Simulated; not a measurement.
Breaking the B1–H2 bond in BH (multiplicity 1 held). Energies count from the point at 1.233 Å.


Restricted levels (R-, RO-) in cc, def2 and unpolarised 6-31G sets keep to the state of the molecule at rest. Unrestricted levels (U-) break spin symmetry where that is lower. Active spaces are followed from rest. Full CI gives the lowest state of the spin. Levels need not reach the same state.

Cores are frozen in the correlated methods.

The values were computed with an electronic-structure code (Gaussian basis) for Hartree–Fock, density functionals and correlated methods. Each number belongs to the level named beside it.

| level | energy at R = 4.932 Å (kcal/mol) |
|---|---|
| U-HF/cc-pVTZ | 65.61 |
| R-r2SCAN/cc-pVTZ | 116.24 |
| R-B3LYP/cc-pVTZ | ? |
| R-CCSD/cc-pVTZ | 90.78 |
| R-CCSD(T)/cc-pVTZ | 67.07 |
| R-CCSDT/cc-pVTZ | 83.39 |
| SC-NEVPT2 on CASSCF(4,5)/cc-pVTZ | ? |
| FIC-MRCISD on CASSCF(4,5)/cc-pVTZ | 82.62 |
| FCI/cc-pVTZ | 83.29 |

At this distance R-CCSD ends too high and R-CCSD(T) too low against full CI: both are failures of these methods on a closed-shell reference, not the true energy of breaking the bond.

Task: Fill in the missing entries.

Result: 
- R-B3LYP/cc-pVTZ, energy at R = 4.932 Å (kcal/mol): 121.58
- SC-NEVPT2 on CASSCF(4,5)/cc-pVTZ, energy at R = 4.932 Å (kcal/mol): 79.69

Doubts at one or more of the structures used: a spin-contaminated determinant (U-HF/cc-pVTZ); a restricted determinant that unrestricted orbitals would lower (R-r2SCAN/cc-pVTZ, R-B3LYP/cc-pVTZ, R-CCSD/cc-pVTZ, R-CCSD(T)/cc-pVTZ, R-CCSDT/cc-pVTZ); other coupled-cluster roots lie near (R-CCSD/cc-pVTZ, R-CCSD(T)/cc-pVTZ, R-CCSDT/cc-pVTZ); T1 above 0.05 (R-CCSD/cc-pVTZ, R-CCSD(T)/cc-pVTZ, R-CCSDT/cc-pVTZ).

The program is a first-principles code.
